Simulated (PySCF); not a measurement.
Order these species by their calculated properties.

All species are isolated and taken at one optimised geometry, non-relativistic unless stated. Electronic properties by PySCF.

The conformers computed, where there is a choice (atom-mapped SMILES and torsion angles):
- `[CH3:1][Si:2]([CH3:3])([CH3:4])[n:5]1[n:6][cH:7][c:8]([C:9]#[N:10])[n:11]1`: C1–Si2–N5–N6 174°
- `[CH3:1][C:2](=[O:3])[c:4]1[cH:5][cH:6][nH:7][cH:8]1`: C1–C2–C4–C5 0°
- `[CH3:1][C@H:2]([OH:3])[C:4]#[N:5]`: H–O3–C2–C1 -61°
- `[CH2:1]=[CH:2][C@@H:3]1[CH2:4][Si@H:5]1[N:6]([SiH3:7])[SiH3:8]`: C1–C2–C3–C4 24°, C4–Si5–N6–Si7 96°
- `[OH:1][NH:2][c:3]1[cH:4][cH:5][cH:6][cH:7][cH:8]1`: O1–N2–C3–C4 27°, H–O1–N2–C3 -102°
- `[SiH3:1][CH2:2][C@@:3]12[CH:4]=[CH:5][C@@H:6]([CH:7]=[CH:8]1)[CH:9]=[CH:10]2`: Si1–C2–C3–C4 180°
- `[CH:1]#[C:2][Si@@H:3]([SiH2:4][CH3:5])[SiH:6]1[CH2:7][CH2:8]1`: C2–Si3–Si4–C5 51°, C2–Si3–Si6–C7 -170°

The conformers of `C=C(C)[Si@@H]1N[SiH2]C[SiH2]1` aren't listed.

Problem. Rank by HOMO–LUMO gap, highest first (PBE0/pcSseg-1 at GFN2-xTB geometries).
A. `C[Si](C)(C)n1ncc(C#N)n1`
B. `c1(C(=O)C)c[nH]cc1`
C. `O[C@@H](C)C#N`
D. `O=C1C=CC=C1`

Solution. C (9.12 eV), A (6.91 eV), B (5.93 eV), D (4.23 eV).

Problem. Rank by HOMO energy, highest first (PBE0/pcSseg-1 at GFN2-xTB geometries).
A. `C[Si](C)(C)n1ncc(C#N)n1`
B. `C=C(C)[Si@@H]1N[SiH2]C[SiH2]1`
C. `C=C[C@@H]1C[Si@H]1N([SiH3])[SiH3]`
D. `CC(=O)c1cc[nH]c1`
E. `O=C1C=CC=C1`
F. `ONC1=CC=CC=C1`

Solution. F (-6.06 eV), C (-6.23 eV), D (-6.61 eV), B (-7.10 eV), E (-7.22 eV), A (-8.07 eV).

Problem. Give the two extremes of that set in hartree.

Solution. `C[Si](C)(C)n1ncc(C#N)n1`: -0.297 Eh; `ONc1ccccc1`: -0.223 Eh.

Problem. Rank by smallest rotational constant, lowest first (GFN2-xTB).
A. `[CH]Cl` [triplet]
B. `O=C1C=CC=C1`
C. `C=C[C@@H]1C[Si@H]1N([SiH3])[SiH3]`
D. `[Si@@H]([SiH]1CC1)([SiH2]C)C#C`
E. `c1ccc(cc1)NO`
F. `C[Si](C)(C)n1ncc(C#N)n1`
G. `C[C@H](O)C#N`
H. `[SiH3]CC12C=CC(C=C1)C=C2`

Solution. F (0.500 GHz), C (0.555 GHz), D (0.621 GHz), H (0.804 GHz), E (1.185 GHz), B (2.689 GHz), G (3.055 GHz), A (18.178 GHz).

Problem. Rank by dipole moment, highest first (PBE0/pcSseg-1 at GFN2-xTB geometries).
A. `C[Si](C)(C)n1ncc(C#N)n1`
B. `[Si@@H]1([C@H](C=C)C1)N([SiH3])[SiH3]`
C. `C#C[Si@@H]([SiH2]C)[SiH]1CC1`
D. `C1=CC2(C=CC1C=C2)C[SiH3]`

Solution. A (5.43 D), B (1.13 D), C (0.88 D), D (0.69 D).

Cost: 10 timed runs behind this (inputs of 3 to 22 atoms) needed 3.9 s to 1.8 min of wall time each (median 44 s), on one thread of Arm Neoverse N1 (where recorded). Some hosts were shared with other jobs.
